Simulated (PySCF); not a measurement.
Lewis adducts of In(F)3. Gas-phase values, no solvent. One relaxed conformer stands for each flexible species; it need not be the lowest. Strings in code marks are SMILES.

The numbers are results of PBE0-D4/def2-TZVP // PBE0-D4/def2-SVP (PySCF 2.14.0), not measurements. All candidates: neutral, multiplicity 1. Excitations are Tamm–Dancoff values on a coarser integration grid. The basis has no diffuse functions, so Rydberg states are missing or too high.

```json
{
  "T1 excitation (TDA)": "5.31 eV",
  "LUMO": "-3.56 eV",
  "HOMO–LUMO gap": "7.59 eV"
}
```

**Question.** Identify which member has these values.
A) `c1ccncc1`
B) [In(F)3(O(CH3)2)]
C) [In(F)3(pyridine)]
D) `[F][In]([F])[F]`

**Answer.** D, `[F][In]([F])[F]`. The others give [In(F)3(pyridine)]: 4.30 eV, -2.44 eV, 6.56 eV; [In(F)3(O(CH3)2)]: 5.90 eV, -2.08 eV, 7.39 eV; `c1ccncc1`: 4.14 eV, -0.83 eV, 6.57 eV
